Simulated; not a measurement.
Results of revPBE (plane waves, PAW) for hcp Co.

Numerical settings: plane-wave cutoff 520 eV, 24×24×14 k mesh (along the axes of the cell as run), Fermi–Dirac smearing 0.05 eV, spin-polarised with parallel moments, scalar-relativistic PAW data made under PBE.

The volume is varied about its equilibrium value, and c/a is free to change:

Shape and atoms are relaxed at each volume.

| V (Å³/atom) | P (GPa) | moment (μB per cell of 2 atoms) |
|---|---|---|
| 10.635 | 9.09 | 3.22 |
| 10.857 | 4.29 | 3.25 |
| 11.078 | 0.00 | 3.27 |
| 11.300 | -3.83 | 3.29 |
| 11.522 | -7.24 | 3.31 |

Note: the bulk modulus comes from volumes at which shape and atoms were relaxed.
